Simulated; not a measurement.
1T (CdI2-type) PdTe2, treated with PBE-D3(BJ) (plane waves, PAW).

Settings: plane-wave cutoff 520 eV, scalar-relativistic PAW data made under PBE.

Computed at the level's own relaxed cell.

Problem. Estimate the volume per atom, lattice constant a and c axis length that the calculation returns.

Solution. 
volume per atom: 23.87 Å³/atom
lattice constant a: 4.049 Å
c axis length: 5.045 Å

Note: the bulk modulus comes from volumes at which shape and atoms were relaxed.

Spin–orbit coupling is not included.

The program is a quantum-chemistry and plane-wave code.
